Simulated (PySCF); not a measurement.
Protonation sites of pyrazole

Molecule: pyrazole, `c1cn[nH]c1` (C3H4N2). Coordinates in Å; atoms count from 1 in this order:
```
C     0.1701    1.0007    0.0953
C     1.2219    0.0775   -0.1019
N     0.7699   -1.1645   -0.2067
N    -0.5479   -1.0538   -0.0807
C    -0.9689    0.2192    0.1027
H     0.2317    2.0794    0.2154
H     2.2916    0.2733   -0.1713
H    -1.1204   -1.8863   -0.1279
H    -2.0214    0.4676    0.2222
```

Computed at ωB97X-D3(BJ)/def2-TZVP // PBE0-D3(BJ)/def2-SVP with PySCF (density fitting, grid level 2). ωB97X-D3(BJ) is ωB97X-V with D3(BJ) in place of VV10. Zero-point and thermal terms (298.15 K, 1 bar) come from unscaled PBE0-D3(BJ)/def2-SVP harmonic frequencies, with soft modes damped to free rotors in the entropy.

```
                       site         product  PA / kJ/mol  GB / kJ/mol  gas share
N3 (pyridine-type nitrogen)  c1c[nH][nH+]c1          908          875   > 99.9 %
       C1 (aromatic carbon)   C1=N[NH+]=CC1          818          787    < 0.1 %
       C2 (aromatic carbon)   C1=C[NH+]=NC1          772          741    < 0.1 %
 N4 (pyrrole-type nitrogen)  C1=C[NH2+]N=C1          767          736    < 0.1 %
```

PA is −ΔH and GB is −ΔG of B + H⁺ → BH⁺ in the gas phase. Shares are Boltzmann weights among the listed products; an error of 10 kJ/mol changes a ratio about 56-fold. Sites whose products fell apart, merged with another or lost in a GFN2-xTB screen aren't listed.

Of the listed sites N3 (pyridine-type nitrogen) is favoured in the gas phase, 88 kJ/mol ahead of C1 in free energy.

Measured values (NIST Chemistry WebBook, evaluated or the median of agreeing entries): proton affinity (−ΔH) 894 kJ/mol (computed 908, difference 14); gas-phase basicity (−ΔG) 860 kJ/mol (computed 875, difference 14). These are compared with the most favourable site that keeps the skeleton.

Caveats: the order of C2 and N4 is undecided: the gaps lie inside the method's error (some 10 kJ/mol, one structure a species).

Run with `OMP_NUM_THREADS=1 python redox_run.py task.json out` on 1 thread of Arm Neoverse N1, a shared host. Structures, frequencies and single points: 14 min of wall time.

Differences come from unrounded values, so a last digit can differ from that of the printed terms.
